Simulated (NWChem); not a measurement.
acetone (C3H6O); SMILES CC(C)=O

Program: NWChem. Medium grid unless said otherwise, to which SCAN and Minnesota functionals are sensitive. Geometry: optimised at PBE0/def2-SVP. Level r2SCAN/def2-SVP: single points from the atomic guess with DIIS by default; each run changes one setting, and all converged runs end within 0.3 mHa of each other.

Task: Which setting needs the most SCF iterations, or fails (occupation smearing of 0.005 Ha; defaults; no DIIS, 40 % damping; core-Hamiltonian guess; no level shifting)?

Result: no DIIS, 40 % damping, which doesn't converge.
| setting | SCF iterations |
|---|---|
| defaults | 7 |
| no level shifting | 7 |
| occupation smearing of 0.005 Ha | 7 |
| core-Hamiltonian guess | 14 |
| no DIIS, 40 % damping | not converged in 200 |
